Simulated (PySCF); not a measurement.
Ionisation energies (eV) were calculated with PySCF 2.14 by LDA, PBE0, UHF, in another order, as differences of total energies without spin-orbit coupling. The measured values are between term centres (NIST).

| species | measured | A | B | C |
| --- | --- | --- | --- | --- |
| Mg (aug-cc-pVTZ-DK, spin-free X2C) | 7.646 | 7.733 | 6.617 | 7.553 |
| P (aug-cc-pVTZ-DK, spin-free X2C) | 10.526 | 10.574 | 9.901 | 10.524 |
| Zn⁺ (aug-cc-pVTZ-DK, spin-free X2C) | 17.964 | 19.026 | 16.856 | 18.331 |
| Sr (aug-cc-pVTZ-X2C, spin-free X2C) | 5.695 | 5.861 | 4.746 | 5.611 |
| W (aug-cc-pVTZ-PP with ECP60MDF, ECP) | 7.825 | 7.908 | 5.886 | 7.279 |
| Ir (aug-cc-pVTZ-PP with ECP60MDF, ECP) | 8.926 | 9.349 | 7.033 | 8.636 |
| Hg (aug-cc-pVTZ-PP with ECP60MDF, ECP) | 10.438 | 10.865 | 8.504 | 10.154 |
| Ra (aug-cc-pVTZ-X2C, spin-free X2C) | 5.278 | 5.459 | 4.329 | 5.179 |

Question: Which column is which method?

Answer: A is LDA (mean error 0.31 eV); B is UHF (mean error -1.30 eV); C is PBE0 (mean error -0.13 eV). LDA overbinds the outer electron and comes out highest. Hartree-Fock lacks the correlation of the electron removed and comes out lowest. PBE0, with a quarter of exact exchange, lies close to experiment on average.
